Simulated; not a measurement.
**Molecular dynamics of CH6BCl**

input.yaml

```yaml
crystal:
  periodic: [false, false, false]
  atoms:
    - { symbol: B, position_ang: [-0.041869, -0.292632, 0.269527] }
    - { symbol: C, position_ang: [-0.013431, 0.069306, 1.918449] }
    - { symbol: H, position_ang: [-0.94223, -0.065124, 2.507653] }
    - { symbol: H, position_ang: [0.86711, -0.234821, 2.51903] }
    - { symbol: H, position_ang: [0.092404, 1.162707, 1.739985] }
    - { symbol: H, position_ang: [1.039741, -0.130681, -0.25099] }
    - { symbol: H, position_ang: [-1.07683, 0.056673, -0.253714] }
    - { symbol: Cl, position_ang: [-0.23064, -2.440751, 0.360563] }
    - { symbol: H, position_ang: [-0.128255, -1.311476, 1.349097] }
basis:
  gaussian: { orbitals: def2-SVP }
hamiltonian:
  xc: pbe
md:
  timestep: 0.5
  n_steps: 200
  ensemble: nve
  temperature: 100.0
  initial_velocities: maxwell_boltzmann
  seed: 5667
```

Run as:

```bash
$ dft run input.yaml --threads 1 --pin off --max-ram 2048MiB --backend cpu --events-out ev --progress --plain --runs-dir out
```

It starts at the highest image of a converged band, a first-order saddle point between two minima.

Output, in part (one step line in 4, the closing report, with atoms numbered from 0):

```
md step     0: t =     0.00 fs  T =   100.0 K  F+E_penalty+E_count = -14319.39957531 eV  E_kin = 0.090482 eV  conserved = -14319.30909331 eV  (26 SCF iters)
md step     4: t =     2.00 fs  T =    84.7 K  F+E_penalty+E_count = -14319.38552705 eV  E_kin = 0.076609 eV  conserved = -14319.30891788 eV  (29 SCF iters)
md step     8: t =     4.00 fs  T =    70.4 K  F+E_penalty+E_count = -14319.37264078 eV  E_kin = 0.063735 eV  conserved = -14319.30890591 eV  (29 SCF iters)
md step    12: t =     6.00 fs  T =    62.2 K  F+E_penalty+E_count = -14319.36528503 eV  E_kin = 0.056280 eV  conserved = -14319.30900539 eV  (29 SCF iters)
md step    16: t =     8.00 fs  T =    45.2 K  F+E_penalty+E_count = -14319.34968426 eV  E_kin = 0.040860 eV  conserved = -14319.30882412 eV  (29 SCF iters)
md step    20: t =    10.00 fs  T =    52.5 K  F+E_penalty+E_count = -14319.35647494 eV  E_kin = 0.047544 eV  conserved = -14319.30893047 eV  (29 SCF iters)
md step    24: t =    12.00 fs  T =    65.9 K  F+E_penalty+E_count = -14319.36858848 eV  E_kin = 0.059602 eV  conserved = -14319.30898682 eV  (29 SCF iters)
md step    28: t =    14.00 fs  T =    71.7 K  F+E_penalty+E_count = -14319.37374371 eV  E_kin = 0.064875 eV  conserved = -14319.30886835 eV  (29 SCF iters)
md step    32: t =    16.00 fs  T =    91.9 K  F+E_penalty+E_count = -14319.39211122 eV  E_kin = 0.083143 eV  conserved = -14319.30896829 eV  (29 SCF iters)
md step    36: t =    18.00 fs  T =   108.4 K  F+E_penalty+E_count = -14319.40700088 eV  E_kin = 0.098044 eV  conserved = -14319.30895676 eV  (29 SCF iters)
md step    40: t =    20.00 fs  T =   125.1 K  F+E_penalty+E_count = -14319.42203341 eV  E_kin = 0.113177 eV  conserved = -14319.30885591 eV  (29 SCF iters)
md step    44: t =    22.00 fs  T =   160.1 K  F+E_penalty+E_count = -14319.45385457 eV  E_kin = 0.144863 eV  conserved = -14319.30899121 eV  (28 SCF iters)
md step    48: t =    24.00 fs  T =   190.4 K  F+E_penalty+E_count = -14319.48118826 eV  E_kin = 0.172279 eV  conserved = -14319.30890965 eV  (28 SCF iters)
md step    52: t =    26.00 fs  T =   229.5 K  F+E_penalty+E_count = -14319.51660007 eV  E_kin = 0.207697 eV  conserved = -14319.30890312 eV  (28 SCF iters)
md step    56: t =    28.00 fs  T =   278.4 K  F+E_penalty+E_count = -14319.56096142 eV  E_kin = 0.251938 eV  conserved = -14319.30902331 eV  (28 SCF iters)
md step    60: t =    30.00 fs  T =   314.9 K  F+E_penalty+E_count = -14319.59388353 eV  E_kin = 0.284969 eV  conserved = -14319.30891410 eV  (28 SCF iters)
md step    64: t =    32.00 fs  T =   357.9 K  F+E_penalty+E_count = -14319.63280976 eV  E_kin = 0.323839 eV  conserved = -14319.30897076 eV  (28 SCF iters)
md step    68: t =    34.00 fs  T =   395.4 K  F+E_penalty+E_count = -14319.66686672 eV  E_kin = 0.357803 eV  conserved = -14319.30906326 eV  (27 SCF iters)
md step    72: t =    36.00 fs  T =   408.5 K  F+E_penalty+E_count = -14319.67853045 eV  E_kin = 0.369592 eV  conserved = -14319.30893845 eV  (27 SCF iters)
md step    76: t =    38.00 fs  T =   420.3 K  F+E_penalty+E_count = -14319.68926045 eV  E_kin = 0.380253 eV  conserved = -14319.30900767 eV  (28 SCF iters)
md step    80: t =    40.00 fs  T =   419.7 K  F+E_penalty+E_count = -14319.68881152 eV  E_kin = 0.379769 eV  conserved = -14319.30904206 eV  (27 SCF iters)
md step    84: t =    42.00 fs  T =   404.8 K  F+E_penalty+E_count = -14319.67516934 eV  E_kin = 0.366293 eV  conserved = -14319.30887604 eV  (27 SCF iters)
md step    88: t =    44.00 fs  T =   405.8 K  F+E_penalty+E_count = -14319.67615466 eV  E_kin = 0.367149 eV  conserved = -14319.30900604 eV  (27 SCF iters)
md step    92: t =    46.00 fs  T =   396.9 K  F+E_penalty+E_count = -14319.66816361 eV  E_kin = 0.359158 eV  conserved = -14319.30900516 eV  (28 SCF iters)
md step    96: t =    48.00 fs  T =   374.3 K  F+E_penalty+E_count = -14319.64754781 eV  E_kin = 0.338654 eV  conserved = -14319.30889403 eV  (28 SCF iters)
md step   100: t =    50.00 fs  T =   358.4 K  F+E_penalty+E_count = -14319.63328533 eV  E_kin = 0.324281 eV  conserved = -14319.30900459 eV  (27 SCF iters)
md step   104: t =    52.00 fs  T =   330.9 K  F+E_penalty+E_count = -14319.60834377 eV  E_kin = 0.299389 eV  conserved = -14319.30895507 eV  (28 SCF iters)
md step   108: t =    54.00 fs  T =   303.0 K  F+E_penalty+E_count = -14319.58300642 eV  E_kin = 0.274132 eV  conserved = -14319.30887472 eV  (27 SCF iters)
md step   112: t =    56.00 fs  T =   290.8 K  F+E_penalty+E_count = -14319.57207085 eV  E_kin = 0.263103 eV  conserved = -14319.30896815 eV  (27 SCF iters)
md step   116: t =    58.00 fs  T =   277.4 K  F+E_penalty+E_count = -14319.55992919 eV  E_kin = 0.251035 eV  conserved = -14319.30889387 eV  (28 SCF iters)
md step   120: t =    60.00 fs  T =   275.0 K  F+E_penalty+E_count = -14319.55775472 eV  E_kin = 0.248854 eV  conserved = -14319.30890060 eV  (28 SCF iters)
md step   124: t =    62.00 fs  T =   281.3 K  F+E_penalty+E_count = -14319.56351024 eV  E_kin = 0.254515 eV  conserved = -14319.30899517 eV  (27 SCF iters)
md step   128: t =    64.00 fs  T =   278.8 K  F+E_penalty+E_count = -14319.56121481 eV  E_kin = 0.252306 eV  conserved = -14319.30890920 eV  (27 SCF iters)
md step   132: t =    66.00 fs  T =   282.5 K  F+E_penalty+E_count = -14319.56452736 eV  E_kin = 0.255573 eV  conserved = -14319.30895417 eV  (28 SCF iters)
md step   136: t =    68.00 fs  T =   283.4 K  F+E_penalty+E_count = -14319.56542132 eV  E_kin = 0.256423 eV  conserved = -14319.30899833 eV  (25 SCF iters)
md step   140: t =    70.00 fs  T =   273.1 K  F+E_penalty+E_count = -14319.55597576 eV  E_kin = 0.247086 eV  conserved = -14319.30889015 eV  (27 SCF iters)
md step   144: t =    72.00 fs  T =   271.9 K  F+E_penalty+E_count = -14319.55494680 eV  E_kin = 0.246002 eV  conserved = -14319.30894524 eV  (27 SCF iters)
md step   148: t =    74.00 fs  T =   270.6 K  F+E_penalty+E_count = -14319.55376530 eV  E_kin = 0.244799 eV  conserved = -14319.30896622 eV  (28 SCF iters)
md step   152: t =    76.00 fs  T =   266.1 K  F+E_penalty+E_count = -14319.54964505 eV  E_kin = 0.240774 eV  conserved = -14319.30887058 eV  (21 SCF iters)
md step   156: t =    78.00 fs  T =   276.7 K  F+E_penalty+E_count = -14319.55934883 eV  E_kin = 0.250393 eV  conserved = -14319.30895581 eV  (25 SCF iters)
md step   160: t =    80.00 fs  T =   285.6 K  F+E_penalty+E_count = -14319.56739535 eV  E_kin = 0.258418 eV  conserved = -14319.30897765 eV  (28 SCF iters)
md step   164: t =    82.00 fs  T =   287.1 K  F+E_penalty+E_count = -14319.56869659 eV  E_kin = 0.259792 eV  conserved = -14319.30890447 eV  (22 SCF iters)
md step   168: t =    84.00 fs  T =   293.8 K  F+E_penalty+E_count = -14319.57486270 eV  E_kin = 0.265871 eV  conserved = -14319.30899131 eV  (28 SCF iters)
md step   172: t =    86.00 fs  T =   289.5 K  F+E_penalty+E_count = -14319.57094694 eV  E_kin = 0.261971 eV  conserved = -14319.30897583 eV  (28 SCF iters)
md step   176: t =    88.00 fs  T =   278.0 K  F+E_penalty+E_count = -14319.56043992 eV  E_kin = 0.251556 eV  conserved = -14319.30888434 eV  (21 SCF iters)
md step   180: t =    90.00 fs  T =   277.9 K  F+E_penalty+E_count = -14319.56043133 eV  E_kin = 0.251476 eV  conserved = -14319.30895580 eV  (21 SCF iters)
md step   184: t =    92.00 fs  T =   277.2 K  F+E_penalty+E_count = -14319.55975144 eV  E_kin = 0.250821 eV  conserved = -14319.30893054 eV  (21 SCF iters)
md step   188: t =    94.00 fs  T =   279.8 K  F+E_penalty+E_count = -14319.56203497 eV  E_kin = 0.253144 eV  conserved = -14319.30889062 eV  (22 SCF iters)
md step   192: t =    96.00 fs  T =   292.5 K  F+E_penalty+E_count = -14319.57366521 eV  E_kin = 0.264680 eV  conserved = -14319.30898562 eV  (28 SCF iters)
md step   196: t =    98.00 fs  T =   296.1 K  F+E_penalty+E_count = -14319.57691586 eV  E_kin = 0.267951 eV  conserved = -14319.30896472 eV  (28 SCF iters)
md step   200: t =   100.00 fs  T =   294.4 K  F+E_penalty+E_count = -14319.57527738 eV  E_kin = 0.266355 eV  conserved = -14319.30892191 eV  (26 SCF iters)
Total energy: -14319.57531338 eV, -526.2346866100 hartree
Atom 0 at     0.038095     0.634818     0.389992 Å, force    -0.162696     0.158237    -0.425934 eV/Å
Atom 1 at     0.051394     0.553953     1.927284 Å, force    -0.533970    -0.394737     0.244474 eV/Å
Atom 2 at    -0.892554     0.204211     2.394844 Å, force     0.007165     0.031174    -0.060310 eV/Å
Atom 3 at     0.896391     0.028111     2.383991 Å, force     0.394804    -0.120221     0.124585 eV/Å
Atom 4 at     0.138861     1.618234     2.217462 Å, force     0.097232     0.441752     0.136549 eV/Å
Atom 5 at     1.077702     0.643778    -0.243099 Å, force     0.053814    -0.074382    -0.064920 eV/Å
Atom 6 at    -1.005738     0.832282    -0.223881 Å, force     0.122551    -0.062486     0.067926 eV/Å
Atom 7 at    -0.264707    -2.885934     0.325247 Å, force    -0.038546    -0.174545     0.044022 eV/Å
Atom 8 at    -0.794599    -3.913904     0.926592 Å, force     0.059645     0.195207    -0.066392 eV/Å
Dipole moment:    -0.114761    -0.265302     0.305564 e Å
```

All steps were run. The conserved energy stayed within 0.032 meV per atom of its start (net change 0.019 meV per atom), so the integration is sound. The kinetic energy rose, since the run started high on the potential surface and went downhill. It ends in pieces (CH5B + ClH), so much of that is their flight and rotation, not heat. A run of 0.1 ps of so small a system gives no equilibrium averages. The orbitals stay closed-shell, which can raise the energy where a bond breaks towards radicals; this wasn't checked here.

Between its relaxed ends the band would form B1–Cl8, C2–H9 and break B1–C2, Cl8–H9. These pairs go: B1–Cl8 2.16 → 3.53 Å, C2–H9 1.50 → 4.66 Å, B1–C2 1.69 → 1.54 Å, Cl8–H9 1.50 → 1.30 Å. In the last frame they stand as before the step (other bonds may differ from the relaxed reactants and products). It ends as CH5B + ClH. Pairs count as bonded within 1.25 times the sum of covalent radii (0.12 Å more for H–H).

Last frame:

```xyz
9
Properties=species:S:1:pos:R:3
B 0.038 0.635 0.390
C 0.051 0.554 1.927
H -0.893 0.204 2.395
H 0.896 0.028 2.384
H 0.139 1.618 2.217
H 1.078 0.644 -0.243
H -1.006 0.832 -0.224
Cl -0.265 -2.886 0.325
H -0.795 -3.914 0.927
```

The run took 5.4 min on 1 thread of Arm Neoverse V2, with other jobs on the host, peak memory 0.14 GiB.
